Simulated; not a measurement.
Input:

```yaml
crystal:
  periodic: [false, false, false]
  atoms:
    - { symbol: C, position_ang: [-0.669154, 0.017325, -0.846881] }
    - { symbol: C, position_ang: [0.155458, -0.205881, 0.159344] }
    - { symbol: S, position_ang: [1.179938, -0.677867, 1.371093] }
    - { symbol: H, position_ang: [-1.782186, 0.016977, -0.702975] }
    - { symbol: H, position_ang: [-0.286704, 0.240031, -1.878249] }
    - { symbol: H, position_ang: [1.402638, 0.609416, 1.897669] }
total_charge: 1
magnetization:
  spin_polarized: true
basis:
  gaussian: { orbitals: STO-3G }
hamiltonian:
  xc: blyp
  dispersion: d4
md:
  timestep: 0.5
  n_steps: 266
  ensemble: nvt_langevin
  temperature: 700.0
  initial_velocities: maxwell_boltzmann
  seed: 252275
  friction: 0.005
```

Launched with:

```bash
$ dft run input.yaml --threads 1 --pin off --max-ram 2048MiB --backend cpu --events-out ev --progress --plain --runs-dir out
```

Hardware: 1 thread of Arm Neoverse V1, with other jobs on the host.

**Question.** Roughly how long does this run take, and how much memory?

**Answer.** 4.5 min, with a peak of 0.18 GiB, for 267 ionic steps.
